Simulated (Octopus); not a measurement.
# CH2N2 (cyanamide), step by step

Aim: energy and gradient (PZ81 LDA), then the polarisability (PZ81 LDA) of CH2N2 (cyanamide). 

Program for the calculation: Octopus 16.4.

6 further runs of the same task are left out: 6 set aside as unsound or not needed.

## (1) Starting point

CH2N2: 5 atoms, total charge 0, spin state singlet. SMILES: `N#CN`. The coordinates come from a PBE0-D4/def2-TZVP relaxation.

Bond lengths: N1–C2 1.154 Å, C2–N3 1.335 Å, N3–H4 1.009 Å, N3–H5 1.009 Å. Angles: N1–C2–N3 177.4°, C2–N3–H4 115.2°, C2–N3–H5 115.2°, H4–N3–H5 113.6°.

## (2) Energy and gradient at PZ81 LDA (scalar, in the pseudopotentials, pseudodojo_pbe potentials, box margin 6 angstrom, extra states 0, grid spacing 0.19 angstrom, mix field default) (run 1)

The run is started by

```
$ OMP_NUM_THREADS=1 octopus > gs.log
```

The program printed:

```text
Version                : 16.4
************************** Calculation Mode **************************
Input: [CalculationMode = gs]
Input: [SpinComponents = unpolarized]
******************************* Space ********************************
Octopus will run in 3 dimension(s).
Octopus will treat the system as periodic in 0 dimension(s).
Input: [AllElectronType = no]
Input: [PseudopotentialSet = pseudodojo_pbe]
Reading Coordinates from Coordinates block
****************************** Species *******************************
  Species 'N'
    type             : pseudopotential
    file format      : UPF2
    valence charge   : 5.0
    atomic number    :   7
    form on file     : kleinman-bylander
    lmax             : 1
    llocal           : -1
    projectors per l : 2
    total projectors : 4
    application form : kleinman-bylander
    orbitals         :  4
    bound orbitals   :  4
  Species 'C'
    type             : pseudopotential
    file format      : UPF2
    valence charge   : 4.0
    atomic number    :   6
    form on file     : kleinman-bylander
    lmax             : 1
    llocal           : -1
    projectors per l : 2
    total projectors : 4
    application form : kleinman-bylander
    orbitals         :  4
    bound orbitals   :  4
  Species 'H'
    type             : pseudopotential
    file format      : UPF2
[... 33 lines left out ...]
** Warning:
[... 51 lines left out ...]
** Warning:
[... 32 lines left out ...]
Converged eigenvectors: 0
#  State  Eigenvalue [eV]  Occupation    Error
[... 9 lines left out ...]
Converged eigenvectors: 0
#  State  Eigenvalue [eV]  Occupation    Error
[... 58 lines left out ...]
Converged eigenvectors: 0
#  State  Eigenvalue [eV]  Occupation    Error
[... 9 lines left out ...]
Converged eigenvectors: 0
#  State  Eigenvalue [eV]  Occupation    Error
[... 6 lines left out ...]
Info: SCF converged in   20 iterations
** Warning:
**   Some of the states are not fully converged!
[... 1 line left out ...]
Octopus emitted 3 warnings.
```

Run time: 83 s. Hardware: 1 thread of Intel Xeon at 2.50GHz (Skylake/Cascade Lake), shared host; peak memory 0.19 GiB.

## (3) The response to a field at PZ81 LDA (scalar, in the pseudopotentials, pseudodojo_pbe potentials, box margin 6 angstrom, extra states 0, frequencies ev (0) eV, grid spacing 0.19 angstrom) (run 2)

The run is started by

```
$ OMP_NUM_THREADS=1 octopus > em_resp.log
```

The program printed:

```text
Version                : 16.4
************************** Calculation Mode **************************
Input: [CalculationMode = em_resp]
Input: [SpinComponents = unpolarized]
******************************* Space ********************************
Octopus will run in 3 dimension(s).
Octopus will treat the system as periodic in 0 dimension(s).
Input: [AllElectronType = no]
Input: [PseudopotentialSet = pseudodojo_pbe]
Reading Coordinates from Coordinates block
****************************** Species *******************************
  Species 'N'
    type             : pseudopotential
    file format      : UPF2
    valence charge   : 5.0
    atomic number    :   7
    form on file     : kleinman-bylander
    lmax             : 1
    llocal           : -1
    projectors per l : 2
    total projectors : 4
    application form : kleinman-bylander
    orbitals         :  4
    bound orbitals   :  4
  Species 'C'
    type             : pseudopotential
    file format      : UPF2
    valence charge   : 4.0
    atomic number    :   6
    form on file     : kleinman-bylander
    lmax             : 1
    llocal           : -1
    projectors per l : 2
    total projectors : 4
    application form : kleinman-bylander
    orbitals         :  4
    bound orbitals   :  4
  Species 'H'
    type             : pseudopotential
    file format      : UPF2
[... 33 lines left out ...]
** Warning:
[... 53 lines left out ...]
** Warning:
[... 11 lines left out ...]
** Warning:
[... 9 lines left out ...]
** Warning:
[... 1 line left out ...]
** Warning:
[... 1 line left out ...]
** Warning:
[... 129 lines left out ...]
Info: SCF for response converged in   14 iterations.
[... 129 lines left out ...]
Info: SCF for response converged in   14 iterations.
[... 120 lines left out ...]
Info: SCF for response converged in   13 iterations.
[... 2 lines left out ...]
Octopus emitted 4 warnings.
[... 3 lines left out ...]
  or contact the octopus developers for details.
```

It took 2.3 min on 1 thread of Intel Xeon at 2.50GHz (Skylake/Cascade Lake), shared host; peak memory 0.25 GiB.

## (4) Summary of results

| quantity | value |
| --- | --- |
| run 1, PZ81 LDA: total energy | -27.79384 Eh |
| run 1, PZ81 LDA: dipole moment | 4.69 D |
| run 1, PZ81 LDA: HOMO energy | -6.85 eV |
| run 1, PZ81 LDA: largest force on an atom | 1.752 eV/Å |
| run 2, PZ81 LDA: mean static polarisability | 28.0 bohr³ |

In words: The largest force (run 1, PZ81 LDA) is 1.75 eV/Å: the shape isn't a stationary point for this species at this level.
